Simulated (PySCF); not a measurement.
Molfile (atoms numbered from 1):
```
C5H10O
     RDKit          3D

 16 15  0  0  0  0  0  0  0  0999 V2000
    2.3480   -0.2101    0.1884 C   0  0  0  0  0  0  0  0  0  0  0  0
    1.5221    0.4107    1.0270 C   0  0  0  0  0  0  0  0  0  0  0  0
    0.2066    0.6500    0.9048 O   0  0  0  0  0  0  0  0  0  0  0  0
   -0.4606    0.2029   -0.2755 C   0  0  0  0  0  0  0  0  0  0  0  0
   -1.6964    1.0605   -0.4153 C   0  0  0  0  0  0  0  0  0  0  0  0
   -0.7884   -1.2734   -0.1716 C   0  0  0  0  0  0  0  0  0  0  0  0
    2.0409   -0.6457   -0.7520 H   0  0  0  0  0  0  0  0  0  0  0  0
    3.3918   -0.2866    0.4584 H   0  0  0  0  0  0  0  0  0  0  0  0
    1.8841    0.8188    1.9653 H   0  0  0  0  0  0  0  0  0  0  0  0
    0.2030    0.3815   -1.1303 H   0  0  0  0  0  0  0  0  0  0  0  0
   -2.3520    0.9234    0.4476 H   0  0  0  0  0  0  0  0  0  0  0  0
   -1.4285    2.1160   -0.4815 H   0  0  0  0  0  0  0  0  0  0  0  0
   -2.2484    0.7836   -1.3155 H   0  0  0  0  0  0  0  0  0  0  0  0
   -1.2758   -1.6179   -1.0864 H   0  0  0  0  0  0  0  0  0  0  0  0
    0.1097   -1.8714   -0.0144 H   0  0  0  0  0  0  0  0  0  0  0  0
   -1.4677   -1.4453    0.6665 H   0  0  0  0  0  0  0  0  0  0  0  0
  1  2  2  0
  2  3  1  0
  3  4  1  0
  4  5  1  0
  4  6  1  0
  1  7  1  0
  1  8  1  0
  2  9  1  0
  4 10  1  0
  5 11  1  0
  5 12  1  0
  5 13  1  0
  6 14  1  0
  6 15  1  0
  6 16  1  0
M  END
```

Level of theory: B97-2/pcSseg-2 with gauge-including orbitals, geometry from PBE0-D3(BJ)/def2-TZVP, in PySCF 2.14.0 with density-fitted response routines (no solvent model, fast rotation and ring inversion assumed for equivalent nuclei, relativity neglected, one computed conformer).

List the cross peaks expected in HSQC, COSY and HMBC spectra.

Answers



HSQC (one-bond C–H):
```csv
δH,δC
6.73 (H9),159.7 (C2)
4.30 (H10),72.1 (C4)
4.08 (H8),86.5 (C1)
4.05 (H7),86.5 (C1)
1.21 (H11/H12/H13/H14/H15/H16),22.5 (C5/C6)
```

COSY cross peaks (H two or three bonds apart, from the bond graph; peaks can be absent where the dihedral angle is near 90°):
```csv
δH,δH
6.73 (H9),4.08 (H8)
6.73 (H9),4.05 (H7)
4.30 (H10),1.21 (H11/H12/H13/H14/H15/H16)
4.08 (H8),4.05 (H7)
```

HMBC (two and three bonds, from the bond graph):
```csv
δH,δC
6.73 (H9),"86.5 (C1), 72.1 (C4)"
4.30 (H10),"159.7 (C2), 22.5 (C5/C6)"
4.08 (H8),159.7 (C2)
4.05 (H7),159.7 (C2)
1.21 (H11/H12/H13/H14/H15/H16),"72.1 (C4), 22.5 (C5/C6)"
```

Referencing at the same level of theory: 1H and 13C against TMS.

Short H···H contacts in this conformer between protons four or more bonds apart (candidates for NOE cross peaks, intensity ∝ r⁻⁶): H7···H10 2.14 Å, H7···H15 2.40 Å.

Shifts are as computed. Against solution values, carbons near 30 ppm lie about +3 ppm off and those near 130 ppm about +7 ppm. Of 1211 compounds with measured shifts, 218 miss one by over three times the rms of a fit or turn the order of signals round; such compounds aren't used in these exercises.

Cost: the B97-2/pcSseg-2 NMR shielding run behind this (16 atoms in its input) took 56 s on one thread of Arm Neoverse V1, with a peak memory of 1.5 GiB. The host was shared with other jobs, which can slow a run.
